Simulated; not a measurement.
Born–Oppenheimer molecular dynamics of C$_{2}$H$_{4}$FNO (9 atoms, charge 0, multiplicity 1). It starts from a relaxed structure.

Computed with UKS B3LYP/STO-3G.

- ensemble: NVE (Milne-controlled integrator)
- time step: 0.25 fs
- steps asked: 400
- starting velocities drawn for: 300 K
- seed: 661031

First frame:

```xyz
9
Properties=species:S:1:pos:R:3
O -1.663 0.151 1.187
C -0.506 0.624 1.159
N 0.554 0.140 0.301
C 0.196 -0.674 -0.903
F -0.111 0.123 -2.023
H -0.108 1.429 1.837
H 1.357 0.799 0.166
H -0.688 -1.289 -0.597
H 1.058 -1.350 -1.142
```

Task: What does the run give?

Result: The run went to its last step.

```
steps done                                               : 400
time covered                                             : 100 fs
mean temperature over the second half                    : 150 K
spread of the potential energy over the second half      : 3.5 meV per atom
mean potential energy of the second half above the start : 15.1 meV per atom
```

The conserved energy stayed within 0.0014 meV per atom of its start (net change -0.00011 meV per atom), so the integration is sound. Over the second half the temperature averaged 0.50 of the 300 K drawn at the start: a run that starts near a minimum puts about half its kinetic energy into the potential. A run of 0.1 ps of so small a system gives no equilibrium averages. Limits of this set-up: minimal basis.

Task: What happens to the structure?

Result: The same pairs are bonded in the first frame and the last. Pairs count as bonded within 1.25 times the sum of covalent radii (0.12 Å more for H–H). The details hang on the random start.

Task: How do temperature and energy run in time?

Result: 
| time (fs) | T (K) | potential energy less start (eV) | conserved less start (meV/atom) |
| --- | --- | --- | --- |
| 0 | 300 | 0.000 | 0.00 |
| 5 | 115 | 0.168 | 0.00 |
| 10 | 127 | 0.157 | 0.00 |
| 15 | 219 | 0.074 | 0.00 |
| 20 | 109 | 0.173 | 0.00 |
| 25 | 132 | 0.152 | 0.00 |
| 30 | 152 | 0.134 | 0.00 |
| 35 | 132 | 0.152 | 0.00 |
| 40 | 129 | 0.154 | 0.00 |
| 45 | 162 | 0.125 | 0.00 |
| 50 | 159 | 0.128 | 0.00 |
| 55 | 156 | 0.130 | 0.00 |
| 60 | 157 | 0.129 | 0.00 |
| 65 | 131 | 0.153 | 0.00 |
| 70 | 171 | 0.117 | 0.00 |
| 75 | 160 | 0.126 | 0.00 |
| 80 | 99 | 0.182 | 0.00 |
| 85 | 173 | 0.115 | 0.00 |
| 90 | 206 | 0.085 | 0.00 |
| 95 | 89 | 0.191 | 0.00 |
| 100 | 208 | 0.084 | 0.00 |

Time of the run: 13 min on 1 thread of AMD EPYC 7R43 64-Core Processor (Zen 3), on a shared host, peak memory 0.14 GiB.
